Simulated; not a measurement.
For GeSe (Pnma, No. 62), PBEsol (plane waves, PAW) gives:

- cohesive energy: 3.81 eV/atom
- band gap: 0.38 eV

Q: What does HSE06 (PAW) give for the same quantities?

A: 
- cohesive energy: 3.26 eV/atom (decreases by 0.55 eV/atom)
- band gap: 1.38 eV (rises by 1.00 eV)

Changes are worked out from the printed values.

Unless a cell is named, each level is at its own relaxed cell (PBEsol 22.02, HSE06 24.22 Å³/atom).

Spin–orbit coupling is included only where a level's name says +SOC; with heavier elements it mostly lowers gaps and can invert bands. Density-functional gaps are differences of (generalised) Kohn–Sham levels.

Caveats: the cell comes from a level without a dispersion term, which matters for the spacing of layers, chains or molecules (PBEsol, HSE06). The program's density-functional and Hartree–Fock values are scalar-relativistic unless marked +SOC, with PAW data made under PBE.
